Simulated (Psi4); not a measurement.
**CH7AlSi (SMILES [CH3][AlH][SiH3]) at HF/3-21G**

Aim: the energy change on altering one bond length of CH7AlSi at HF/3-21G, from 2 runs. 

Program for the calculation: Psi4 1.11.

2 further runs of the same task are left out: 2 set aside as unsound or not needed. Runs told in other sessions of the task aren't counted.

**1. The structure to begin with**

CH7AlSi: 10 atoms, total charge 0, spin state singlet. SMILES: `[CH3][AlH][SiH3]`. The shape is that of a PBE0-D4/def2-TZVP optimisation.

Bond lengths: C1–Al2 1.953 Å, Al2–Si3 2.461 Å, C1–H4 1.096 Å, C1–H5 1.092 Å, C1–H6 1.096 Å, Al2–H7 1.593 Å, Si3–H8 1.494 Å, Si3–H9 1.494 Å, Si3–H10 1.490 Å. Some angles: C1–Al2–Si3 120.6°, C1–Al2–H7 118.9°, Si3–Al2–H7 120.4°, Al2–C1–H4 110.5°, Al2–C1–H5 113.7°, Al2–C1–H6 110.2°, Al2–Si3–H8 110.9°, Al2–Si3–H9 110.7°, Al2–Si3–H10 114.1°, H4–C1–H5 108.0°.

**2. Energy and gradient at HF/3-21G**

Input file ch7alsi.inp:

```
memory 2200 MB

molecule mol {
  0 1
  C     -1.428400     0.967200    -0.792400
  Al     0.409100     0.309500    -0.720900
  Si     1.161700    -1.107300     1.145400
  H     -1.909200     0.659300    -1.727500
  H     -2.050600     0.624100     0.036600
  H     -1.438000     2.063000    -0.790400
  H      1.416900     0.709200    -1.887700
  H      0.334900    -2.347600     1.241000
  H      1.000200    -0.395000     2.448500
  H      2.586600    -1.533600     1.050400
  symmetry c1
}

set {
  basis 3-21G
  puream true
  e_convergence 1e-09
  d_convergence 1e-08
  scf_type pk
}

E, wfn = gradient('scf', return_wfn=True)
oeprop(wfn, 'MAYER_INDICES', 'QUADRUPOLE', 'LOWDIN_CHARGES', title='SCF')
print_variables()
```

Command:

```bash
$ psi4 ch7alsi.inp ch7alsi.out -n 1
```

ch7alsi.out:

```text
[...]
  Running in c1 symmetry.
[...]
  Nuclear repulsion =  127.815678252016326
[...]
  Multiplicity = 1
[...]
  Nalpha       = 20
  Nbeta        = 20
[...]
    Number of basis functions: 49
[...]
   @RHF iter   1:  -569.62751963283642   -9.95812e-01   6.11614e-03 DIIS/ADIIS
[...]
   @RHF iter  10:  -569.68677693069969   -1.70530e-12   2.54990e-09 DIIS
[...]
    Orbital Energies [Eh]
    ---------------------
    Doubly Occupied:
       1A    -68.265021     2A    -58.059282     3A    -11.140481
       4A     -6.080934     5A     -4.868500     6A     -4.176223
       7A     -4.176105     8A     -4.175870     9A     -3.172128
      10A     -3.171218    11A     -3.170107    12A     -0.926232
      13A     -0.718052    14A     -0.549566    15A     -0.542402
      16A     -0.534439    17A     -0.468264    18A     -0.467157
      19A     -0.412790    20A     -0.361498
[...]
  @RHF Final Energy:  -569.68677693069969
   => Energetics <=
    Nuclear Repulsion Energy =            127.8156782520163262
    One-Electron Energy =               -1044.1323764069575191
    Two-Electron Energy =                 346.6299212242414569
    Total Energy =                       -569.6867769306996934
[...]
  -Total Gradient:
     Atom            X                  Y                   Z
    ------   -----------------  -----------------  -----------------
       1        0.014189286315    -0.005507341168     0.001146057232
       2       -0.007984391030     0.003039107460    -0.000427857278
       3       -0.001488485252     0.002488095883    -0.003285458989
       4       -0.000917811267    -0.001163313909    -0.003536428156
       5       -0.002169180786    -0.001698568220     0.003696377309
       6        0.000835449396     0.003645909748    -0.000232599430
       7       -0.002416456652    -0.000757264879     0.002501815814
       8        0.000706504910     0.000908126542     0.000304188228
       9        0.000083358345    -0.000833696652    -0.000832329873
      10       -0.000838273982    -0.000121054803     0.000666235146
[...]
 Multipole Moments:
 ------------------------------------------------------------------------------------
     Multipole            Electronic (a.u.)      Nuclear  (a.u.)        Total (a.u.)
 ------------------------------------------------------------------------------------
 L = 1.  Multiply by 2.5417464519 to convert [e a0] to [Debye]
 Dipole X            :          2.0903413           -2.4225707           -0.3322294
 Dipole Y            :         -0.0519060            0.3413707            0.2894647
 Dipole Z            :         -1.0674485            0.7769082           -0.2905403
 Magnitude           :                                                    0.5278066
 L = 2.  Multiply by 1.3450342976 to convert [e a0^2] to [Debye ang]
 Quadrupole XX       :       -205.0227833          174.5777510          -30.4450323
 Quadrupole XY       :        116.9086946         -115.6920907            1.2166038
[...]
```

It took 1.7 s on 1 thread of Intel Xeon 6975P-C (Granite Rapids), shared host; peak memory 0.19 GiB.

**3. The distorted shape, same level**

Input file job.in:

```
memory 2200 mb

molecule {
  0 1
  C     -1.379947     0.753499    -1.183350
  Al     0.457553     0.095799    -1.111850
  Si     1.210153    -1.321001     0.754450
  H     -1.860747     0.445599    -2.118450
  H     -2.002147     0.410399    -0.354350
  H     -1.389547     1.849299    -1.181350
  H      1.465353     0.495499    -2.278650
  H      0.383353    -2.561301     0.850050
  H      1.000200    -0.395000     2.448500
  H      2.635053    -1.747301     0.659450
  units angstrom
  symmetry c1
  no_reorient
  no_com
}

set basis 3-21G
set puream true
set e_convergence 1e-09
set d_convergence 1e-08
set scf_type pk

energy_value, wavefunction = gradient('hf', return_wfn=True)
oeprop(wavefunction, 'MULLIKEN_CHARGES', 'WIBERG_LOWDIN_INDICES', 'LOWDIN_CHARGES', title='HF')
```

Command:

```bash
$ psi4 job.in job.out -n 1
```

job.out (excerpt; [...] marks lines left out):

```text
[...]
  Running in c1 symmetry.
[...]
  Nuclear repulsion =  126.361924282538126
[...]
  Multiplicity = 1
[...]
  Nalpha       = 20
  Nbeta        = 20
[...]
    Number of basis functions: 49
[...]
   @RHF iter   1:  -569.58971815131713   -1.09918e+00   6.11958e-03 ADIIS/DIIS
[...]
   @RHF iter  10:  -569.65104893550392   -3.86535e-12   4.05607e-09 DIIS
[...]
  @RHF Final Energy:  -569.65104893550392
   => Energetics <=
    Nuclear Repulsion Energy =            126.3619242825381264
    One-Electron Energy =               -1040.9291368105843958
    Two-Electron Energy =                 344.9161635925423752
    Total Energy =                       -569.6510489355039226
[...]
 Multipole Moments:
 ------------------------------------------------------------------------------------
     Multipole            Electronic (a.u.)      Nuclear  (a.u.)        Total (a.u.)
 ------------------------------------------------------------------------------------
 L = 1.  Multiply by 2.5417464519 to convert [e a0] to [Debye]
 Dipole X            :        -28.3712760           28.0476307           -0.3236453
 Dipole Y            :         27.0840409          -26.8916324            0.1924086
 Dipole Z            :         23.9245873          -24.5034173           -0.5788299
 Magnitude           :                                                    0.6905153
[...]
  -Total Gradient:
     Atom            X                  Y                   Z
    ------   -----------------  -----------------  -----------------
       1        0.014082585476    -0.004705977099     0.001108021142
       2       -0.006828615545     0.000428455944    -0.002015801747
       3        0.004832584551    -0.024564782842    -0.050222229657
       4       -0.000959335336    -0.001178147029    -0.003534323506
       5       -0.002239734818    -0.001798647339     0.003682010238
       6        0.000597772979     0.003768518820    -0.000323326154
       7       -0.002777830863    -0.000013278430     0.001803596524
       8        0.000401969476    -0.000755857296    -0.002943580900
       9       -0.007047849061     0.030176755416     0.055093490934
      10       -0.000061546859    -0.001357040145    -0.002647856868
[...]
  Mulliken Charges: (a.u.)
[...]
```

Run time: 1.7 s. Hardware: 1 thread of Intel Xeon 6975P-C (Granite Rapids), shared host; peak memory 0.19 GiB.

**4. Summary of results**

At HF/3-21G:

```
                                                          quantity          value
                                         first shape: total energy  -569.68678 Eh
                                        first shape: dipole moment         1.34 D
                                          first shape: HOMO energy       -9.84 eV
                                          first shape: LUMO energy        1.01 eV
                                        first shape: HOMO–LUMO gap       10.85 eV
                             first shape: largest force on an atom     0.785 eV/Å
                                     distorted shape: total energy  -569.65105 Eh
                                    distorted shape: dipole moment         1.76 D
                                      distorted shape: HOMO energy       -9.85 eV
                                      distorted shape: LUMO energy        0.83 eV
                                    distorted shape: HOMO–LUMO gap       10.68 eV
                         distorted shape: largest force on an atom     3.250 eV/Å
energy change with the Si3–H9 bond stretched from 1.494 to 1.942 Å       0.972 eV
```

**Reading.** With the Si3–H9 bond stretched from 1.494 to 1.942 Å the energy rises by 0.97 eV (93.8 kJ/mol). The first shape isn't relaxed at this level, so the change isn't measured from a minimum. The largest force (first shape) is 0.78 eV/Å: the shape isn't a stationary point for this species at this level. With no_com the log's rotational constants are taken about the origin, not the centre of mass, so they aren't the molecule's. Mulliken charges (distorted shape) run from -1.10 on C1 to +1.07 on Al2; they depend strongly on the basis.
